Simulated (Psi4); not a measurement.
**C2H5NS (SMILES [H]/N=C(/C)S) at B2PLYP/cc-pVDZ (density fitting for correlation)**

Aim: the energy change on altering one bond length of C2H5NS at B2PLYP/cc-pVDZ (density fitting for correlation), from 2 runs. 

The results are computed with Psi4 1.11.

## Step 1: The system as given

C2H5NS has 9 atoms, charge 0, and is taken as a singlet. SMILES: `[H]/N=C(/C)S`. The coordinates come from a PBE0-D4/def2-TZVP relaxation. This is one conformer, not always the lowest.

Bond lengths: C1–C2 1.494 Å, C2–N3 1.262 Å, C2–S4 1.781 Å, C1–H5 1.093 Å, C1–H6 1.093 Å, C1–H7 1.089 Å, N3–H8 1.019 Å, S4–H9 1.342 Å. Some angles: C1–C2–N3 121.1°, C1–C2–S4 116.7°, N3–C2–S4 122.2°, C2–C1–H5 110.6°, C2–C1–H6 110.6°, C2–C1–H7 108.9°, C2–N3–H8 112.9°, C2–S4–H9 97.8°, H5–C1–H6 107.8°, H5–C1–H7 109.5°.

## Step 2: The energy at B2PLYP/cc-pVDZ (density fitting for correlation)

calc.py reads:

```python
import psi4

psi4.set_memory('1600 MB')
psi4.set_num_threads(1)
psi4.set_output_file('output.dat', False)

molecule = psi4.geometry("""
0 1
C      1.01988519     1.55581152    -0.63948332
C     -0.08277000    -0.98775985    -0.10299007
N      0.70203326    -2.93361084    -1.23682575
S     -2.53506760    -1.11701711     2.19737354
H      1.83152256     2.37217320     1.07487622
H     -0.43709365     2.84914008    -1.32450904
H      2.48820239     1.35814617    -2.06736038
H     -0.21127138    -4.53874421    -0.69239565
H     -2.60820000     1.35436671     2.75862220
units au
symmetry c1
no_reorient
no_com
""")

psi4.set_options({
    'basis': 'cc-pVDZ',
    'reference': 'rks',
    'puream': True,
    'e_convergence': 1e-09,
    'd_convergence': 1e-08,
    'scf_type': 'pk',
    'dft_radial_points': 99,
    'dft_spherical_points': 590,
    'num_frozen_docc': 8,
})

E = psi4.energy('b2plyp', molecule=molecule)
print(f'b2plyp energy: {E:.10f} Eh')
```

Command:

```console
$ python calc.py
```

output.dat:

```text
[...]
  Running in c1 symmetry.
[...]
  Nuclear repulsion =  154.765681991797010
[...]
  Multiplicity = 1
[...]
  Nalpha       = 20
  Nbeta        = 20
[...]
    Number of basis functions: 85
[...]
   @RKS iter   1:  -531.47241936253420   -2.72246e-01   7.38403e-03 DIIS/ADIIS
[...]
   @RKS iter  12:  -531.67990298284292   -3.06954e-12   4.64159e-09 DIIS
[...]
    Orbital Energies [Eh]
    ---------------------
    Doubly Occupied:
       1A    -90.180083     2A    -14.833871     3A    -10.708558
       4A    -10.637048     5A     -8.378245     6A     -6.224945
       7A     -6.221988     8A     -6.217678     9A     -1.051076
      10A     -0.881182    11A     -0.829887    12A     -0.641732
      13A     -0.561376    14A     -0.510658    15A     -0.508121
      16A     -0.473972    17A     -0.406232    18A     -0.392955
      19A     -0.328763    20A     -0.299517
[...]
  @RKS Final Energy:  -531.67990298284292
   => Energetics <=
    Nuclear Repulsion Energy =            154.7656819917970097
    One-Electron Energy =               -1036.8183402754302733
    Two-Electron Energy =                 372.0184814157046276
    DFT Exchange-Correlation Energy =     -21.6457261149142468
    Empirical Dispersion Energy =           0.0000000000000000
    VV10 Nonlocal Energy =                  0.0000000000000000
    Total Energy =                       -531.6799029828429184
[...]
 Multipole Moments:
 ------------------------------------------------------------------------------------
     Multipole            Electronic (a.u.)      Nuclear  (a.u.)        Total (a.u.)
 ------------------------------------------------------------------------------------
 L = 1.  Multiply by 2.5417464519 to convert [e a0] to [Debye]
 Dipole X            :         28.7470671          -28.9609977           -0.2139306
 Dipole Y            :         32.2861042          -31.6041577            0.6819466
 Dipole Z            :        -21.4558368           21.7945894            0.3387526
 Magnitude           :                                                    0.7909303
[...]
```

On the terminal:

```text
b2plyp energy: -531.8719574041 Eh
```

It took 24 s on 1 thread of Intel Xeon Platinum 8488C (Sapphire Rapids), shared host; peak memory 1 GiB.

## Step 3: The distorted shape

input.json reads:

```json
{
  "schema_name": "qcschema_input",
  "schema_version": 1,
  "molecule": {
    "schema_name": "qcschema_molecule",
    "schema_version": 2,
    "symbols": ["C", "C", "N", "S", "H", "H", "H", "H", "H"],
    "geometry": [2.24604154, 1.62044015, -1.78967269, 1.14338635, -0.92313121, -1.25317944, 1.92818961, -2.8689822, -2.38701511, -2.5350676, -1.11701711, 2.19737354, 3.05767891, 2.43680184, -0.07531314, 0.7890627, 2.91376871, -2.47469841, 3.71435874, 1.4227748, -3.21754974, 1.01488497, -4.47411557, -1.84258502, -2.6082, 1.35436671, 2.7586222],
    "molecular_charge": 0,
    "molecular_multiplicity": 1,
    "fix_symmetry": "c1"
  },
  "driver": "energy",
  "model": {
    "method": "b2plyp",
    "basis": "cc-pVDZ"
  },
  "keywords": {
    "reference": "rks",
    "puream": true,
    "e_convergence": 1e-09,
    "d_convergence": 1e-08,
    "scf_type": "pk",
    "dft_radial_points": 99,
    "dft_spherical_points": 590,
    "num_frozen_docc": 8
  }
}
```

Command:

```console
$ psi4 --qcschema input.json -n 1 --memory 1600MB
```

stdout:

```text
[...]
  Running in c1 symmetry.
[...]
  Nuclear repulsion =  132.842180188624212
[...]
  Multiplicity = 1
[...]
  Nalpha       = 20
  Nbeta        = 20
[...]
    Number of basis functions: 85
[...]
   @RKS iter   1:  -531.43530111408268   -8.00036e-01   6.60431e-03 DIIS/ADIIS
[...]
   @RKS iter  12:  -531.59887762009566   -2.48974e-11   8.34681e-09 DIIS
[...]
    Orbital Energies [Eh]
    ---------------------
    Doubly Occupied:
       1A    -90.153891     2A    -14.890617     3A    -10.762271
       4A    -10.666317     5A     -8.344885     6A     -6.191254
       7A     -6.189830     8A     -6.183968     9A     -1.075967
      10A     -0.877363    11A     -0.772153    12A     -0.672317
      13A     -0.554872    14A     -0.522941    15A     -0.508173
      16A     -0.455081    17A     -0.416073    18A     -0.402487
      19A     -0.288394    20A     -0.276081
[...]
  @RKS Final Energy:  -531.59887762009566
   => Energetics <=
    Nuclear Repulsion Energy =            132.8421801886242122
    One-Electron Energy =                -993.0362899049948737
    Two-Electron Energy =                 350.1502538913354670
    DFT Exchange-Correlation Energy =     -21.5550217950603979
    Empirical Dispersion Energy =           0.0000000000000000
    VV10 Nonlocal Energy =                  0.0000000000000000
    Total Energy =                       -531.5988776200956636
[...]
 Multipole Moments:
 ------------------------------------------------------------------------------------
     Multipole            Electronic (a.u.)      Nuclear  (a.u.)        Total (a.u.)
 ------------------------------------------------------------------------------------
 L = 1.  Multiply by 2.5417464519 to convert [e a0] to [Debye]
 Dipole X            :         -2.4707969            3.1668709            0.6960741
 Dipole Y            :         -3.3375363            3.9227720            0.5852356
 Dipole Z            :          1.6766319           -2.2204014           -0.5437695
 Magnitude           :                                                    1.0595778
[...]
```

The result, in JSON:

```text
{
 "driver": "energy",
 "model": {
  "method": "b2plyp",
  "basis": "cc-pVDZ"
 },
 "success": true,
 "return_result": -531.8017829961701,
 "properties": {
  "calcinfo_nbasis": 85,
  "calcinfo_nmo": 85,
  "calcinfo_nalpha": 20,
  "calcinfo_nbeta": 20,
  "calcinfo_natom": 9,
  "nuclear_repulsion_energy": 132.8421801886242,
  "return_energy": -531.8017829961701,
  "scf_one_electron_energy": -993.0362899049949,
  "scf_two_electron_energy": 350.15025389133547,
  "scf_xc_energy": -21.555021795060398,
  "scf_dipole_moment": [0.6960740589075849, 0.5852356436893333, -0.543769459224253],
  "scf_total_energy": -531.5988776200957,
  "scf_iterations": 12
 }
}
```

It took 22 s on 1 thread of Intel Xeon Platinum 8488C (Sapphire Rapids), shared host; peak memory 0.96 GiB.

## Step 4: Results

At B2PLYP/cc-pVDZ (density fitting for correlation), 8 core orbitals frozen:

| quantity | value |
| --- | --- |
| first shape: total energy | -531.87196 Eh |
| first shape: HOMO energy (SCF part's orbitals) | -8.15 eV |
| first shape: LUMO energy (SCF part's orbitals) | 1.71 eV |
| first shape: HOMO–LUMO gap (SCF part's orbitals) | 9.86 eV |
| distorted shape: total energy | -531.80178 Eh |
| distorted shape: HOMO energy (SCF part's orbitals) | -7.51 eV |
| distorted shape: LUMO energy (SCF part's orbitals) | -1.54 eV |
| distorted shape: HOMO–LUMO gap (SCF part's orbitals) | 5.98 eV |
| energy change with the C2–S4 bond stretched from 1.781 to 2.671 Å | 1.910 eV |

**Reading.** With the C2–S4 bond stretched from 1.781 to 2.671 Å the energy rises by 1.91 eV (44 kcal/mol). The first shape isn't relaxed at this level, so the change isn't measured from a minimum.
